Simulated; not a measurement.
Ideal-gas functions of CH$_{4}$B$_{2}$ (`B1BC1`) at 800 K and 1 bar, from a frequency run at PBE0-D4/def2-TZVP.

Molar mass 37.67 g/mol, point group Cs (symmetry number 1), electronic degeneracy 1, moments of inertia 18.819, 21.85, 40.669 u Å². Harmonic wavenumbers (cm⁻¹, unscaled): 339, 509, 701, 763, 812, 864, 896, 940, 1099, 1306, 1671, 2695, 2712, 2773, 3176.

Use S(trans) = R[1.5 ln M + 2.5 ln T − 1.1517]; rotational temperatures θ = 24.2544 K / I; S(rot) = R[ln(√π/σ · √(T³/θAθBθC)) + 1.5]; for each mode x = 1.438777 ν̃/T, S = R[x/(eˣ − 1) − ln(1 − e⁻ˣ)] and H = RT x/(eˣ − 1); 1 cm⁻¹ = 0.0119627 kJ/mol; R = 8.31446 J/(mol·K).

Q: By hand: the entropy, in J/(mol·K).

A: Translation 174.6. Rotation: θ = 1.2888, 1.11, 0.5964 K, giving 101.3. Vibration, mode by mode: 12.56, 9.33, 6.92, 6.31, 5.87, 5.44, 5.19, 4.87, 3.88, 2.90, 1.72, 0.38, 0.37, 0.34, 0.19, in all 66.3. Electronic 0.0. Sum 342.2 J/(mol·K).

Q: By hand: H − E and G − E in kJ/mol, counted from the electronic energy.

A: Zero-point energy ½ × 21256 × 0.0119627 = 127.1; thermal vibration 31.9; translation, rotation and pV give 4 RT = 26.6. H − E = 185.6 kJ/mol, and G − E = 185.6 − 800 × 342.2/1000 = -88.2 kJ/mol.

Vibration gives 19 % of the entropy.

Wall times of runs on this molecule (7 atoms): PBE0-D4/def2-TZVP relaxation, 8.5 s; PBE0-D4/def2-TZVP vibrational analysis, 25 s. They ran on 2 threads of AMD EPYC 9B14. The hosts were shared with other jobs. The program was a development build.
